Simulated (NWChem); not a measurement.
phenol (C₆H₆O); SMILES c1ccccc1O

```xyz
13

O     -0.0738    -2.2975     0.0000
C     -0.0127    -0.9488     0.0000
C     -1.2195    -0.2400     0.0000
C     -1.2054     1.1507     0.0000
C      0.0010     1.8538     0.0000
C      1.2001     1.1444     0.0000
C      1.1988    -0.2495     0.0000
H      0.8201    -2.6556     0.0000
H     -2.1557    -0.8019     0.0000
H     -2.1537     1.6942     0.0000
H      0.0050     2.9457     0.0000
H      2.1540     1.6781     0.0000
H      2.1444    -0.8016     0.0000
```
Atoms are numbered in this order, from 1.

Computed with NWChem. Pople sets run with spherical d functions. Structure relaxed at the PBE0/def2-SVP level. Level: PBE/6-31G* with COSMO at NWChem's default radii, gas-phase geometry; rows give the dielectric constant.

```csv
dielectric constant,electrostatic solvation energy (kcal/mol),dipole in solution (D)
1.5,-2.1,1.51
2.0,-3.1,1.59
2.4,-3.7,1.63
11.7,-6.1,1.84
78.4,[?],[?]
```

**Question.** What belongs in the gaps?

**Answer.** 
- 78.4, electrostatic solvation energy (kcal/mol): -6.6
- 78.4, dipole in solution (D): 1.90
